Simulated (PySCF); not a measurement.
Frontier orbitals and the lowest excitations

tert-pentyl-alcohol, C5H12O.
Z-matrix (Å and degrees, PBE0-D3(BJ)/def2-SVP geometry), rows numbered from 1:
```
C 
C   1  1.5195
C   2  1.5384  1  114.73
C   3  1.5219  2  111.93  1    59.33
C   3  1.5270  2  109.75  1  -177.88
O   3  1.4202  2  109.83  1   -57.37
H   1  1.1003  2  111.99  3   -69.73
H   1  1.1001  2  111.21  3   170.15
H   1  1.1001  2  110.17  3    50.07
H   2  1.1058  1  109.33  3  -120.47
H   2  1.1033  1  110.64  3   123.73
H   4  1.0987  3  110.62  2   -63.25
H   4  1.0997  3  109.90  2   177.93
H   4  1.0999  3  111.03  2    57.62
H   5  1.1029  3  110.73  2    56.89
H   5  1.1000  3  110.08  2   176.43
H   5  1.1005  3  111.64  2   -62.90
H   6  0.9636  3  107.50  2   -62.83
```

Computed with TDDFT wB97X-D/def2-SVPD, vertical, gas phase, core orbitals frozen in the response (PySCF 2.14.0, density-fitted response routines).

Kohn–Sham orbitals with the atoms that hold most of them (Löwdin shares over 4%, at most four atoms; ? is withheld):

```csv
orbital,ε (eV),atoms
HOMO-3,-11.59,"O6 18%, C5 14%, C1 14%, C2 12%"
HOMO-2,-11.33,"C2 23%, C1 21%, H11 11%, O6 10%"
HOMO-1,-10.79,?
HOMO,?,?
LUMO,2.10,"O6 14%, C5 12%, C2 10%, H18 9%"
LUMO+1,2.98,"C1 21%, C5 11%, H7 11%, H8 10%"
LUMO+2,3.08,"O6 24%, H18 13%, C4 11%, H14 8%"
```

Q: Which atoms hold the HOMO-1, and with what shares?

A: O6 (bonded to C and H) 20%; C3 (bonded to 3 C and O) 19%; C4 (bonded to C and 3 H) 15%; C2 (bonded to 2 C and 2 H) 11%. By element: carbon 45% or more, oxygen 20%.

Q: Which atoms hold the HOMO, and with what shares?

A: O6 (bonded to C and H) 54%; C3 (bonded to 3 C and O) 13%; C2 (bonded to 2 C and 2 H) 12%; C5 (bonded to C and 3 H) 9%. By element: oxygen 54%, carbon 34% or more.

Q: What is the HOMO energy, and the HOMO–LUMO gap?

A: ε(HOMO) = -9.73 eV; the gap is 11.82 eV (0.4345 hartree).

Q: The HOMO–LUMO gap is 11.82 eV. Where does the response calculation put the lowest singlet, and from which orbitals?

A: S1 is at 7.31 eV (f = 0.014), 4.52 eV below the gap, made of HOMO→LUMO (77%), HOMO→LUMO+2 (14%). 

Q: Give energy, strength and leading configuration of S1 and S6, and follow the Löwdin shares of the leading atoms from the occupied to the empty orbital.

A: 
- S1 (7.31 eV, f 0.014), HOMO→LUMO (77%): O6 54% → 14%, C3 13% → at most 10%, C5 9% → 12%
- S6 (9.18 eV, f 0.010), HOMO-2→LUMO (78%): C2 23% → 10%, C1 21% → at most 10%, O6 10% → 14%, C5 at most 11% → 12%

Löwdin shares depend on the basis, the more so with diffuse functions.

One conformer stands for the species.

Time and hardware: the TDDFT wB97X-D/def2-SVPD run behind this (18 atoms in its input) needed 32 s of wall time on one thread (processor not recorded).
